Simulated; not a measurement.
C axis length of 4H SiC at several levels of theory

No measured value is used here.

```tsv
level (code)	value (Å)
LDA	…
PBE	…
PBEsol	10.076
PBE-D3(BJ)	10.057
r²SCAN	10.077
r²SCAN+rVV10	10.068
PBE0	10.053
```

Fill in the missing entries.


- LDA, value (Å): 10.012
- PBE, value (Å): 10.129

Cutoffs and k meshes differ between the levels. The program's density-functional and Hartree–Fock values are scalar-relativistic unless marked +SOC, with PAW data made under PBE.
